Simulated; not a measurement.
# AlHO (singlet): trial inputs and their diagnosis at distance O2–H3 = 1.554 Å

2 inputs are run for AlHO (singlet) as typed; the log has to tell whether the result can be used and what must change.

Computed with an electronic-structure code, Gaussian basis. Level: the settings change from run to run.

29 further runs of the same task are left out: 16 for a known fault of the program, 8 that didn't finish, 5 set aside as unsound or not needed.

## Step 1: The geometry

The geometry derives from a PBE0/def2-TZVP stationary point (not a proven minimum). One bond is set to the value named and the two fragments are kept rigid.

3 atoms, charge 0, spin multiplicity 1.

Atoms are counted from 1 here; the program's logs count them from 0.

Bond lengths: Al1–O2 1.674 Å.

## Step 2: Attempt 1

in.yaml reads:

```yaml
crystal:
  periodic: [false, false, false]
  atoms:
    - {symbol: Al, position_ang: [0.000000, 0.000000, 1.634313]}
    - {symbol: O, position_ang: [0.000000, 0.000000, -0.040157]}
    - {symbol: H, position_ang: [0.000000, 0.000000, -1.594157]}
basis:
  gaussian: {orbitals: 6-31G}
correlation: {active_space: {window: {electrons: 2, orbitals: 2}, places: [1, 2]}}
```

Command:

```bash
dft run in.yaml --threads 1 --pin off --events-out ev --progress --plain --max-ram 2393MiB
```

The program printed:

```text
Error: invalid value for `correlation.active_space`: name one of window, places and ras
```

Run time: 0.03 s. Hardware: 1 thread of Arm Neoverse V2, shared host.

What is wrong: The run was refused. The active space is defined twice. To mend it, keep one definition.

## Step 3: Attempt 2

in.yaml reads:

```yaml
crystal:
  periodic: [false, false, false]
  atoms:
    - {symbol: Al, position_ang: [0.000000, 0.000000, 1.634313]}
    - {symbol: O, position_ang: [0.000000, 0.000000, -0.040157]}
    - {symbol: H, position_ang: [0.000000, 0.000000, -1.594157]}
basis:
  gaussian: {orbitals: 6-31G, fitting: {mean_field: def2-universal-jkfit}}
magnetization: {spin_polarized: false}
correlation: {method: caspt2, electrons: valence}
output: {forces: true}
```

Launched as before.

The program printed:

```text
Error: YAML parse error: error: line 10 column 23: unknown variant `caspt2`, expected one of mp2, rpa, ccsd, ccsd_t, bccd, bccd_t, ccsdt, ccsdt_q, ccsdt_q_b, ccsdtq, fci, sc_nevpt2, fic_nevpt4_sd, fic_mrcisd_q, fic_mrcisd_q_relaxed
  --> <input>:10:23
   |
 8 |   gaussian: {orbitals: 6-31G, fitting: {mean_field: def2-universal-jkfit}}
 9 | magnetization: {spin_polarized: false}
10 | correlation: {method: caspt2, electrons: valence}
   |                       ^ unknown variant `caspt2`, expected one of mp2, rpa, ccsd, ccsd_t, bccd, bccd_t, ccsdt, ccsdt_q, ccsdt_q_b, ccsdtq, fci, sc_nevpt2, fic_nevpt4_sd, fic_mrcisd_q, fic_mrcisd_q_relaxed
11 | output: {forces: true}
   |
```

Run time: 0.03 s. Hardware: 1 thread of Arm Neoverse V2, shared host.

What is wrong: The run was refused. The method's name isn't one that the program knows. Cure: name one from the list in the message.

## Step 4: Summary

| attempt | level | ended | cause | time |
| --- | --- | --- | --- | --- |
| 1 | CASSCF(2,2)/6-31G | refused | the active space is defined twice | 0.03 s |
| 2 | 'caspt2'/6-31G | refused | the method's name isn't one that the program knows | 0.03 s |

2 refused.
